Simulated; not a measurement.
Ideal-gas functions of C2H6Si, SMILES `C1C[SiH2]1` at 500 K and 1 bar, from a frequency run at PBE0-D4/def2-TZVP.

Molar mass 58.16 g/mol, point group C2v (symmetry number 2), electronic degeneracy 1, moments of inertia 27.025, 54.27, 68.471 u Å². Harmonic wavenumbers (cm⁻¹, unscaled): 400, 498, 628, 662, 701, 737, 785, 902, 909, 967, 1010, 1028, 1198, 1418, 1433, 2256, 2276, 3136, 3139, 3208, 3224.

Use S(trans) = R[1.5 ln M + 2.5 ln T − 1.1517]; rotational temperatures θ = 24.2544 K / I; S(rot) = R[ln(√π/σ · √(T³/θAθBθC)) + 1.5]; for each mode x = 1.438777 ν̃/T, S = R[x/(eˣ − 1) − ln(1 − e⁻ˣ)] and H = RT x/(eˣ − 1); 1 cm⁻¹ = 0.0119627 kJ/mol; R = 8.31446 J/(mol·K).

By hand: the entropy, in J/(mol·K).

Translation 170.3. Rotation: θ = 0.8975, 0.4469, 0.3542 K, giving 97.1. Vibration, mode by mode: 7.59, 6.00, 4.44, 4.11, 3.76, 3.47, 3.11, 2.38, 2.35, 2.06, 1.87, 1.79, 1.21, 0.72, 0.70, 0.09, 0.09, 0.01, 0.01, 0.01, 0.01, in all 45.8. Electronic 0.0. Sum 313.2 J/(mol·K).

By hand: H − E and G − E in kJ/mol, counted from the electronic energy.

Zero-point energy ½ × 30515 × 0.0119627 = 182.5; thermal vibration 15.5; translation, rotation and pV give 4 RT = 16.6. H − E = 214.6 kJ/mol, and G − E = 214.6 − 500 × 313.2/1000 = 58.0 kJ/mol.

Vibration gives 15 % of the entropy.

Wall times of runs on this molecule (9 atoms): PBE0-D4/def2-TZVP relaxation, 15 s; PBE0-D4/def2-TZVP vibrational analysis, 1.8 min. They ran on 2 threads of Intel Xeon Platinum 8175M. The hosts were shared with other jobs. The program was a development build.
